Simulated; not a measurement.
The gradient vanishes at this geometry of water (point group C2v).

```xyz
3

O      0.0042     0.3923    -0.0008
H     -0.7633    -0.1880    -0.0083
H      0.7591    -0.2042     0.0090
```
Charge 0, spin multiplicity 1.

Q: Minimum or saddle, according to frozen-core MP2/def2-TZVP, restricted?

A: Minimum. Harmonic wavenumbers (cm⁻¹): 1613, 3819, 3946. No other multiplicity that converged ends lower.
